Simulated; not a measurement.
**HNB, doublet: the ladder up to full CI**

Geometry: a point of a breathe scan, not a stationary point.

```xyz
3

B     0.0000    0.0000    1.7022
N     0.0000    0.0000   -0.1185
H     0.0000    0.0000   -1.5837
```

Basis 6-31G. Only valence electrons are correlated (noble-gas cores frozen), which leaves 9 electrons in 18 orbitals. Prefix R: restricted or restricted open-shell reference; prefix U: unrestricted. Active spaces: pair = (3e, 3o) about the gap; valence = (9e, 9o) chosen from the atoms' valence shells.

Full CI is exact within this basis and frozen core; it isn't the basis-set limit. The frozen core follows each run's orbitals, which can shift R against U totals by a few meV.

For open shells CISD and CISDTQ are restricted-active-space CI with the open shells as a complete middle space.

```
UHF ⟨S²⟩                          : 1.389
T1 diagnostic (RCCSD)             : 0.0527
largest doubles amplitude (RCCSD) : 0.117
```

| level | E − E(full CI) (meV) | share of correlation (%) | wall time |
| --- | --- | --- | --- |
| RHF | 5321 | 0.00 | – |
| RMP2 | 1323 | 75.13 | – |
| CISD | 780 | 85.34 | 0.51 s |
| RCCSD | 337 | 93.67 | – |
| RCCSD(T) | 79 | 98.52 | 0.99 s |
| BCCD(T) | 78 | 98.54 | 1 s |
| RCCSDT | 33 | 99.37 | – |
| CISDTQ | 55 | 98.97 | 7.5 s |
| RCCSDT(Q) | 5 | 99.90 | 3.6 s |
| RCCSDTQ | -1 | 100.01 | 39 s |
| CASSCF (pair space) | 4326 | 18.70 | – |
| NEVPT2 (pair space) | 1147 | 78.45 | 0.24 s |
| MRCISD (pair space) | 559 | 89.50 | – |
| MRCISD+Q (pair space) | 61 | 98.85 | 0.48 s |
| CASSCF (valence space) | 1587 | 70.18 | – |
| NEVPT2 (valence space) | 396 | 92.56 | 2.8 s |
| MRCISD (valence space) | 92 | 98.27 | – |
| MRCISD+Q (valence space) | 49 | 99.07 | 3.9 s |

The correlation energy at full CI, counted from RHF, is -5.321 eV. That run took 2 min on 1 thread of Arm Neoverse V2, shared host over 6,554,240 determinants.

Run but not shown, since their state or frozen core can't be matched to the reference's or they repeat it: UHF, UMP2, UCCSD, UCCSD(T), UCCSDT, UCCSDT(Q).

Times hold each run's SCF and search for its determinant on a shared host, so for small cases they say little of a method's own cost; they ran on 1 thread of Arm Neoverse V2.

The full-CI state has the irrep B2 of C2v, in the program's axes (one component, if the state is degenerate).

Natural occupations of full CI about the gap: 1.972 1.908 1.892 1.853 0.985 0.124 0.110 0.068 0.047 0.012; effectively unpaired electrons, Σ n²(2−n)², 1.27.
